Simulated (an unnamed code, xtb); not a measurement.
## Relaxing a trial structure of C2H2F2O+

The starting geometry of this gas-phase doublet has its atoms placed at random.

| atom | x (Å) | y (Å) | z (Å) |
| --- | --- | --- | --- |
| C | 1.7768 | -0.1787 | 0.5567 |
| C | -0.4552 | -1.1243 | -0.5263 |
| F | -0.3876 | 0.3058 | -0.7875 |
| F | 0.3597 | 0.5472 | -0.1094 |
| O | -0.3800 | -0.7306 | 1.1909 |
| H | 0.3717 | -0.8582 | 0.1944 |
| H | -0.2183 | 0.3215 | 1.7308 |

**Question.** One run relaxed it with r2SCAN-D4/def2-SVP. What is a likely outcome?

**Answer.** It ends as `O[C](F)[CH+]F`. Distances that change by over a tenth: C2–F3 (1.46 → 1.28 Å), O5–H6 (1.25 → 2.67 Å), O5–H7 (1.19 → 0.98 Å). Contacts that open: F3–F4 (1.04 → 2.64 Å). Contacts that close: C1–C2 (2.65 → 1.42 Å), C1–F4 (1.73 → 1.28 Å), C1–O5 (2.31 → 1.28 Å).

The energy falls by 30.21 eV over 43 steps:

```tsv
step	E − E(last) (eV)
1	30.208
6	7.693
10	4.491
15	3.366
20	3.111
24	3.022
29	2.727
34	2.107
38	0.256
43	0.000
```

Final geometry (Å):

```xyz
7

C     0.2169    0.0674    0.5344
C     0.0697   -0.8270   -0.5626
F     0.2794   -0.3586   -1.7359
F     0.5471    1.2856    0.3138
O     0.0210   -0.3434    1.7258
H    -0.2108   -1.8815   -0.4480
H     0.1439    0.3401    2.4221
```

From the same start GFN2-xTB ends elsewhere, at `F[C]1[OH+][C@@H]1F`.

From so rough a start the end depends on the optimiser's path, so another program may land elsewhere. No frequencies were run, so the end isn't proven a minimum. Open shells are spin-unrestricted. Run with the unnamed code, 4 min on 1 thread of Intel(R) Xeon(R) Platinum 8488C (Sapphire Rapids), on a shared host.
